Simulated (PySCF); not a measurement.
Isomers of C4H6O, one GFN2-xTB conformer each. Single-point energies are computed at PBE0/pcSseg-1 (PySCF, gas phase, no added dispersion term), electronic only.

Question: Rank them by PBE0/pcSseg-1 energy, lowest first (kcal/mol).
A. `[CH2:1]=[CH:2][C:3]([CH3:4])=[O:5]` with C1–C2–C3–C4 0° (methyl vinyl ketone)
B. `[CH2:1]=[CH:2][CH2:3][CH:4]=[O:5]` with C1–C2–C3–C4 104°, C2–C3–C4–O5 122°
C. `[CH3:1][CH2:2][CH:3]=[C:4]=[O:5]` with C1–C2–C3–C4 112°
D. `C1=CCOC1` (2,5-dihydrofuran)
E. `[CH2:1]=[CH:2][C@@H:3]1[CH2:4][O:5]1` with C1–C2–C3–C4 -142°

Answer: A (0.0), C (3.8), B (9.0), D (9.4), E (28.1).

As drawn, the lowest has a C=O bond, which the highest lacks; the highest has a three-membered ring, which the lowest lacks. Neighbours under 2.5 kcal/mol apart (C=CCC=O and C1=CCOC1) can change places with a better method, another conformer or zero-point energy. GFN2-xTB itself gives, in the same order: 8.9, 3.3, 16.6, 0.0, 18.5. GFN2-xTB puts C1=CCOC1 lowest instead; measured from each level's own lowest isomer, the values differ by up to 9.6 kcal/mol (C=C[C@@H]1CO1: 18.5 against 28.1).

Q: Which frontier levels, dipoles and rotational constants go with these structures?

A: 
| SMILES | HOMO (eV, PBE0/pcSseg-1) | LUMO (eV) | dipole (D) | A, B, C (MHz) |
| --- | --- | --- | --- | --- |
| C=CC(C)=O | -7.37 | -1.69 | 3.29 | 9088, 4312, 2979 |
| CCC=C=O | -6.67 | -0.87 | 2.00 | 18066, 2422, 2366 |
| C=CCC=O | -7.36 | -0.99 | 2.68 | 19461, 2521, 2480 |
| C1=CCOC1 | -6.72 | 0.35 | 1.72 | 8124, 7960, 4236 |
| C=C[C@@H]1CO1 | -7.44 | -0.03 | 1.84 | 17976, 3162, 3076 |

Run times: 4 timed runs behind this (PBE0/pcSseg-1 NMR shielding; inputs of 11 atoms) needed 6.5 to 25 s of wall time each, on one thread of Arm Neoverse V2 (where recorded). Some hosts were shared with other jobs.
